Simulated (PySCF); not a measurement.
A series of substituents X on one scaffold: formyl-X. Gas-phase values, no solvent. One relaxed conformer stands for each flexible species; it need not be the lowest. Strings in code marks are SMILES.

The numbers are results of PBE-D3(BJ)/def2-TZVP // B3LYP-D3(BJ)/def2-TZVP (PySCF), not measurements. Delta-SCF ions had no search for a lower state. Excitations are Tamm–Dancoff values on a coarser integration grid. The basis has no diffuse functions, so Rydberg states are missing or too high.

| species | S1 excitation (TDA) (eV) | HOMO (eV) | T1 excitation (TDA) (eV) | vertical ionisation energy (Delta-SCF) (eV) | LUMO (eV) |
|---|---|---|---|---|---|
| X = H (`C=O`) | 3.93 | -6.19 | 3.21 | 10.72 | -2.53 |
| X = isopropyl (`CC(C)C=O` (C–C–C–O torsion 119°)) | 4.13 | -5.72 | 3.48 | 9.38 | -1.85 |
| X = methoxy | 5.75 | -6.64 | 5.15 | 10.78 | -1.12 |
| X = amino | 5.58 | -5.95 | 5.01 | 10.20 | -0.58 |
| X = dimethylamino (`CN(C)C=O` (C–N–C–O torsion 0°)) | 5.56 | -5.79 | 4.86 | 9.12 | -0.44 |
| X = formyl (`O=CC=O` (O–C–C–O torsion 180°)) | 2.22 | -6.24 | 1.63 | 9.91 | -4.28 |
| X = silyl (`O=C[SiH3]`) | 3.18 | -5.68 | 2.42 | 9.39 | -2.83 |
| X = borono (`C(B(O)O)=O`) | 3.05 | -5.83 | 2.30 | 9.74 | -3.10 |
| X = methylsulfinyl (`C[S@](=O)C=O` (O–S–C–O torsion 170°)) | 2.86 | -5.70 | 2.35 | 8.97 | -3.13 |
| X = carbamoyl (`NC(=O)C=O` (O–C–C–O torsion 180°)) | 2.78 | -5.95 | 2.26 | 9.47 | -3.40 |
| X = siloxy (`O=CO[SiH3]` (O–C–O–Si torsion 0°)) | 5.59 | -6.93 | 5.01 | – | -1.56 |
| X = cyclopropyl (`O=CC1CC1` (O–C–C–C torsion 147°)) | 4.27 | -5.75 | 3.66 | 9.43 | -1.72 |
